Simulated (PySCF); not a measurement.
Compound: C3H6N2.
Atom-mapped SMILES: `[CH3:1][N:2]([CH3:3])[C:4]#[N:5]` (hydrogens: H6, H7, H8 on C1; H9, H10, H11 on C3)

The geometry is computed with GFN2-xTB (gas phase).

Problem. What internal coordinates does the optimisation give?

Solution. 
```json
{"bond": "C1–N2, N2–C3", "length (bohr)": "2.729"}
{"bond": "N2–C4", "length (bohr)": "2.482"}
{"bond": "C4≡N5", "length (bohr)": "2.171"}
{"bond": "C1–H6 and 5 like bonds", "length (bohr)": "2.065"}
```

Bonds in one row agree within 0.02 bohr and their mean is given. A selection of angles:
```json
{"angle": "N2–C1–H6", "degrees": "109.1"}
{"angle": "N2–C1–H7", "degrees": "111.6"}
{"angle": "H6–C1–H7", "degrees": "108.7"}
{"angle": "C1–N2–C3", "degrees": "116.8"}
{"angle": "C1–N2–C4", "degrees": "119.2"}
{"angle": "N2–C4–N5", "degrees": "176.7"}
```

The 4 C–N bonds span 1.149 Å (C4≡N5, drawn triple) to 1.444 Å (N2–C3, drawn single), a spread of 0.295 Å. N2 (nitrogen bonded to 3 C) has angles 119.2°, 119.1° and 116.8°, sum 355.1°, 0.18 Å off the plane of its three neighbours.

Point group: Cs (tolerance 0.08 Å). No GFN2-xTB frequencies stand behind this structure, so it isn't proved a minimum.

Run time: the TDDFT PBE0/def2-SVPD run behind this (11 atoms in its input) took 14 s of wall time on one thread (processor not recorded).
